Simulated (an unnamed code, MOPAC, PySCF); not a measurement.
Species: C$_{2}$F$_{2}$N, net charge 0, doublet state. SMILES: C([C](F)F)#N
Geometry: optimised at B3LYP-D3(BJ)/def2-TZVP (unnamed code).

Unscaled harmonic wavenumbers (cm⁻¹) in rising order, each level at the stationary point that it reaches from this structure (no distance between atoms moves by over 0.3 Å); the order of modes can differ between levels, and a negative number is imaginary. B3LYP-D3(BJ)/def2-TZVP (PySCF, at the structure above): 154, 200, 385, 486, 601, 791, 1315, 1417, 2188.

PM3 (MOPAC): 225, 294, 469, 580, 625, 921, 1596, 1642, 2412. Zero-point energy 12.5 against 10.8 kcal/mol; where all levels lie over 400 cm⁻¹, the wavenumbers are on average 1.146 times those of B3LYP-D3(BJ)/def2-TZVP.

PM6 (MOPAC): 209, 213, 432, 485, 610, 864, 1418, 1461, 2289. Zero-point energy 11.4 against 10.8 kcal/mol; where all levels lie over 400 cm⁻¹, the wavenumbers are on average 1.043 times those of B3LYP-D3(BJ)/def2-TZVP.

PM7 (MOPAC): 217, 223, 417, 490, 628, 904, 1581, 1612, 2374. Zero-point energy 12.1 against 10.8 kcal/mol; where all levels lie over 400 cm⁻¹, the wavenumbers are on average 1.103 times those of B3LYP-D3(BJ)/def2-TZVP.

B3LYP/6-31G* (unnamed code): 193, 196, 388, 481, 593, 794, 1352, 1422, 2203. Zero-point energy 10.9 against 10.8 kcal/mol; where all levels lie over 400 cm⁻¹, the wavenumbers are on average 1.003 times those of B3LYP-D3(BJ)/def2-TZVP.
